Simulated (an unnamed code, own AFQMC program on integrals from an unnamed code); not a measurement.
The Al4–Cl6 bond of C3H8AlClO, singlet, worked out

```xyz
14

C    -0.0917    0.0853    1.7114
C    -0.1175   -0.4452    0.2763
C     1.2649   -0.8927   -0.2057
Al   -0.9818    0.7736   -0.9863
O    -0.5592    0.7368   -2.6308
Cl   -2.4843    2.1296   -0.3689
H     0.5576    0.9721    1.8050
H    -1.0912    0.3773    2.0693
H     0.3025   -0.6743    2.4095
H    -0.7825   -1.3335    0.2599
H     1.9814   -0.0544   -0.2168
H     1.6871   -1.6657    0.4608
H     1.2393   -1.3093   -1.2244
H    -0.9375    1.2713   -3.3306
```

The molecule and both fragments are relaxed with PBE0/def2-SVP; the fragments keep their bonds.

Basis def2-SVP. Noble-gas cores (and the filled d shells of Ga–Kr and In–Xe) are frozen. The unnamed code and our own AFQMC program on the same integrals; the CISD trial comes from CCSD amplitudes, and released means the phaseless constraint is let go. Uncertainties: one standard error, sampling alone.

Total energies in eV. CBS is CCSD(T) at the limit of def2-TZVPP/QZVPP (MP2 extrapolated, CCSD(T) minus MP2 added); the highest rung of each member is named.

Cautions: C₃H₈AlClO (singlet): the released value is read at 0.63 1/Eh with a noise of 16 meV, more than in the cases checked, later times being too noisy (meV from the phaseless value at times in 1/Eh: -13 ± 14 at 0.21, -44 ± 17 at 0.42, -19 ± 16 at 0.63, -3 ± 23 at 0.90); C₃H₈AlO (doublet): the released value is read at 0.90 1/Eh with a noise of 17 meV, more than in the cases checked (meV from the phaseless value at times in 1/Eh: -13 ± 16 at 0.21, -32 ± 12 at 0.42, -37 ± 14 at 0.63, -25 ± 17 at 0.90).

| member | count | CCSD(T)/def2-SVP | highest rung in def2-SVP | which | CCSD(T)/CBS |
| --- | --- | --- | --- | --- | --- |
| C₃H₈AlO, doublet | +1 | -11852.8772 | -11852.9542 ± 0.0168 | released AFQMC | -11869.0738 |
| Cl (doublet) | +1 | -12502.1624 | -12502.1710 | FCI | -12509.3370 |
| C₃H₈AlClO, singlet | -1 | -24360.0356 | -24360.1246 ± 0.0164 | released AFQMC | -24383.7601 |

Work out the best estimate of the bond energy: the CCSD(T)/CBS difference plus the step from CCSD(T) to the highest rung.

Sums with the counts: CCSD(T)/CBS 5.3493 eV, highest rung 4.9994 eV, CCSD(T)/def2-SVP 4.9960 eV. The step is 4.9994 − 4.9960 = 0.0034 eV, so the best estimate is 5.3493 + (0.0034) = 5.3527 eV, with sampling noise 0.023 eV. The step is under twice that noise, so its sign is open. The basis set is worth 0.353 eV of it. Zero-point, core-correlation and spin–orbit terms aren't in it. Past Ne the Hartree–Fock part of each CBS total tends to overshoot, since the cores don't follow the formula; that largely cancels in the difference.

Best estimates are given only where the step beyond CCSD(T) is under 0.3 eV and no member's determinant is very poor (T1 over 0.05, or 0.07 for open shells, ⟨S²⟩ too high by 0.3, two states mixed), so the hardest cases are missing from such tables.

Each member of a difference takes its own highest rung, so a best estimate needn't equal the limit plus the step of one row. Released energies are given only where the last usable release times agree within the noise; a slower fall can still hide under it.

Time and hardware: inputs of 13 to 14 atoms, wall time on AMD EPYC 7R13 (Zen 3). For example: CCSD(T)/def2-SVP in the unnamed code (2 runs), 4.6 to 4.9 s each on one NVIDIA H100 GPU, with one thread; PBE/def2-SVP in the unnamed code (2 runs), 4.2 to 6 s each on one thread; PBE0/def2-SVP in the unnamed code (2 runs), 6 to 8.5 s each on one thread. The times give a sense of scale, and aren't a controlled comparison. The hosts and some GPUs were shared with other jobs. The unnamed code was a development build.
